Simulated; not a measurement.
Compare A (`COCC=N`) with its isomer B (`CCC(N)=O`).

Program: an electronic-structure code. Geometries: PBE0-D4/def2-TZVP. ΔE: electronic, gas phase. CCSD(T)/CBS adds triple-zeta CCSD(T) − MP2 to the extrapolated MP2 energy (def2 sets, frozen cores). DFT in def2-TZVPP. B3LYP here is the variant with VWN-RPA as its local correlation; programs differ in this. One conformer a species, not always the lowest.

(1) Which is lower in electronic energy at CCSD(T)/CBS, and by how much? (An estimate is asked.)

(2) Give E(B) − E(A) in kJ/mol with r2SCAN-D4, CCSD(T)/def2-TZVPP, B3LYP-D4, PBE0-D4, MP2/def2-TZVPP, B2PLYP, CCSD/def2-TZVPP. (An estimate is asked.)

Largest T1 diagnostic: 0.013.

Answers

(1) The calculation gave: B, by 179.9 kJ/mol.

(2) The calculation gave: r2SCAN-D4 -196.7, CCSD(T)/def2-TZVPP -176.7, B3LYP-D4 -184.3, PBE0-D4 -194.3, MP2/def2-TZVPP -190.0, B2PLYP -185.8, CCSD/def2-TZVPP -176.7. None reverses the order clearly.

From PBE to PBE0 (25 % exact exchange), in def2-TZVPP and without D4, E(B) − E(A) moves by −3.1 kJ/mol.

Wall-clock times of runs on species here (12 atoms): PBE0-D4/def2-TZVPP single point (2 runs), 2.2 to 2.4 s each; CCSD(T)/def2-TZVPP single point (2 runs), 2.5 to 2.8 min each. They ran on 4 threads of Arm Neoverse V1. The hosts were shared with other jobs. The program was a development build.
